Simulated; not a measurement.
## Wurtzite ZnO: Voigt–Reuss–Hill bulk modulus by level of theory

No measured value is used here.

```
level (code)     value (GPa)  cell (Å³/atom)
---------------  -----------  --------------
LDA             162           11.33
PBE             ___           12.32
PBEsol          145           11.78
r²SCAN          150           11.81
```

Some entries are withheld; supply them.


- PBE, value (GPa): 129

Each level is taken at its own relaxed cell. Cutoffs differ between the levels. The program's density-functional and Hartree–Fock values are scalar-relativistic unless marked +SOC, with PAW data made under PBE.
